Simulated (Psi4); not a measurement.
**CF (SMILES [C]F): UTPSS/6-311+G(d,p) (sweep point 8)**

Aim: the vertical ionisation energy of CF at UTPSS/6-311+G** (sweep point 8), from 2 runs. 

Program for the calculation: Psi4 1.11.

4 further runs of the same task are left out: 4 set aside as unsound or not needed.

**1. The molecule**

CF: 2 atoms, total charge 0, spin state doublet. As SMILES, `[C]F`. The coordinates come from a PBE0-D4/def2-TZVP relaxation.

Bond lengths: C1–F2 1.268 Å.

**2. A single-point energy at UTPSS/6-311+G(d,p) (sweep point 8)**

Input file input.dat:

```
memory 1600 MB

molecule system {
  0 2
  C      0.00000000     0.00000000     0.00582036
  F      0.00000000     0.00000000     2.40244662
  units bohr
  symmetry c1
}

set {
  basis 6-311+G**
  reference uks
  puream true
  scf_type pk
  dft_radial_points 250
  dft_spherical_points 1202
  maxiter 100
}

e_tot, wfn = energy("tpss", return_wfn=True)
```

Launch:

```bash
$ psi4 -n 1 input.dat output.dat
```

output.dat:

```text
[...]
  Running in c1 symmetry.
[...]
  Nuclear repulsion =   22.531673336500951
[...]
  Multiplicity = 2
[...]
  Nalpha       = 8
  Nbeta        = 7
[...]
    Number of basis functions: 44
[...]
   @UKS iter   1:  -137.80698379268424   -2.81825e-01   5.62326e-03 DIIS/ADIIS
[...]
   @UKS iter   8:  -137.83857044782641   -1.12987e-08   3.32306e-07 DIIS
[...]
   @S^2 Observed:                7.540381162E-01
[...]
    Orbital Energies [Eh]
    ---------------------
    Alpha Occupied:
       1A    -24.518339     2A    -10.130914     3A     -1.262833
       4A     -0.647398     5A     -0.501446     6A     -0.498758
       7A     -0.377130     8A     -0.179120
    Alpha Virtual:
       9A     -0.146418    10A      0.015942    11A      0.047457
      12A      0.056501    13A      0.062051    14A      0.193414
      15A      0.207114    16A      0.231901    17A      0.233599
      18A      0.319568    19A      0.492421    20A      0.509658
      21A      0.551529    22A      0.756799    23A      1.159532
      24A      1.171305    25A      1.175412    26A      1.214050
[...]
  @UKS Final Energy:  -137.83857044782641
   => Energetics <=
    Nuclear Repulsion Energy =             22.5316733365009512
    One-Electron Energy =                -234.0103137078578186
    Two-Electron Energy =                  89.3967281366112445
    DFT Exchange-Correlation Energy =     -15.7566582130807920
    Empirical Dispersion Energy =           0.0000000000000000
    VV10 Nonlocal Energy =                  0.0000000000000000
    Total Energy =                       -137.8385704478264131
[...]
 Multipole Moments:
 ------------------------------------------------------------------------------------
     Multipole            Electronic (a.u.)      Nuclear  (a.u.)        Total (a.u.)
 ------------------------------------------------------------------------------------
 L = 1.  Multiply by 2.5417464519 to convert [e a0] to [Debye]
 Dipole X            :         -0.0000000            0.0000000           -0.0000000
 Dipole Y            :          0.0000000            0.0000000            0.0000000
 Dipole Z            :          0.7961658           -0.4631463            0.3330195
 Magnitude           :                                                    0.3330195
[...]
```

Wall time 40 s (1 thread of Intel Xeon at 2.70GHz, shared host); peak memory 1.1 GiB.

**3. The singlet cation**

Input file cf.inp:

```
memory 1.6 GB

molecule {
  1 1
  C      0.00000000     0.00000000     0.00582036
  F      0.00000000     0.00000000     2.40244662
  units au
  symmetry c1
}

set reference rks
set puream true
set scf_type pk
set dft_radial_points 250
set dft_spherical_points 1202

energy('tpss/6-311+G**')
```

Launch:

```bash
$ psi4 -i cf.inp -o cf.out -n 1
```

cf.out:

```text
[...]
  Running in c1 symmetry.
[...]
  Nuclear repulsion =   22.531673336500951
[...]
  Multiplicity = 1
[...]
  Nalpha       = 7
  Nbeta        = 7
[...]
    Number of basis functions: 44
[...]
   @RKS iter   1:  -137.47255761116469    5.26016e-02   2.77170e-03 DIIS/ADIIS
[...]
   @RKS iter   7:  -137.48053370729039   -4.35500e-09   8.11441e-07 DIIS
[...]
    Orbital Energies [Eh]
    ---------------------
    Doubly Occupied:
       1A    -24.941772     2A    -10.637256     3A     -1.663964
       4A     -1.034993     5A     -0.880994     6A     -0.880994
       7A     -0.766026
[...]
  @RKS Final Energy:  -137.48053370729039
   => Energetics <=
    Nuclear Repulsion Energy =             22.5316733365009512
    One-Electron Energy =                -227.9029543408893801
    Two-Electron Energy =                  83.2338018413203429
    DFT Exchange-Correlation Energy =     -15.3430545442222996
    Empirical Dispersion Energy =           0.0000000000000000
    VV10 Nonlocal Energy =                  0.0000000000000000
    Total Energy =                       -137.4805337072903910
[...]
 Multipole Moments:
 ------------------------------------------------------------------------------------
     Multipole            Electronic (a.u.)      Nuclear  (a.u.)        Total (a.u.)
 ------------------------------------------------------------------------------------
 L = 1.  Multiply by 2.5417464519 to convert [e a0] to [Debye]
 Dipole X            :         -0.0000000            0.0000000           -0.0000000
 Dipole Y            :         -0.0000000            0.0000000           -0.0000000
 Dipole Z            :         -0.1889575           -0.4631463           -0.6521038
 Magnitude           :                                                    0.6521038
[...]
```

It took 25 s on 1 thread of Intel Xeon at 2.70GHz, shared host; peak memory 1.1 GiB.

**4. Summary of results**

Level: UTPSS/6-311+G** (sweep point 8).

```
                                          quantity          value
                          doublet CF: total energy  -137.83857 Eh
                         doublet CF: dipole moment         0.85 D
    doublet CF: HOMO energy (highest over α and β)       -4.87 eV
     doublet CF: LUMO energy (lowest over α and β)       -3.98 eV
                                  doublet CF: ⟨S²⟩          0.754
                      singlet cation: total energy  -137.48053 Eh
                       singlet cation: HOMO energy      -20.84 eV
                       singlet cation: LUMO energy      -14.63 eV
                     singlet cation: HOMO–LUMO gap        6.22 eV
vertical ionisation energy (to the singlet cation)       9.743 eV
```

In words: Removing an electron at fixed nuclei costs 9.74 eV (940 kJ/mol). 
